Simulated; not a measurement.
Starting geometry of a relaxation: H2Si, multiplicity 1.

```xyz
3

Si     0.0000     0.5785     0.0204
H     -1.2244    -0.2805    -0.0047
H      1.2244    -0.2980    -0.0158
```
Charge 0, spin multiplicity 1.

The numbers are results of Hartree-Fock/cc-pVDZ, unrestricted, not measurements.

After 6 energy evaluations the energy has fallen by 1.76 kcal/mol and the intended bonds are there. The end point (C2v): minimum.

Final geometry:
```xyz
3

Si     0.0039     0.6613     0.0233
H     -1.1446    -0.3242    -0.0066
H      1.1407    -0.3372    -0.0168
```

No other multiplicity that converged ends lower. With <S²> = 0.45, this M_S = 0 solution mixes singlet and triplet and is not a pure singlet. Bonds are judged by distance (1.2 times the sum of covalent radii, 1.32 for bridging hydrogen, 1.5 where pieces are held stiffly; atoms across a flat four-ring of two O, N, S or halogen bridges, and doubly bridged s-block atoms, are not joined).
